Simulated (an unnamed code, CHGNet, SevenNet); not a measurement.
**Chalcopyrite AgInS2: properties by level of theory**

```csv
level (code),lattice parameter a (Å),lattice parameter c (Å)
CHGNet 0.3.0,5.899,11.610
CHGNet-r²SCAN,5.915,11.284
SevenNet-l3i5,5.933,11.497
r²SCAN+rVV10 (unnamed code),5.867,11.266
```

Caveats: the relaxation could not lower the start's symmetry, so the cell can be a saddle point above a distorted one (CHGNet 0.3.0, CHGNet-r²SCAN, SevenNet-l3i5). The unnamed code's density-functional and Hartree–Fock values are scalar-relativistic unless marked +SOC, with PAW data made under PBE.

Static lattice: no zero-point or thermal effects.

The unnamed code is an electronic-structure program.
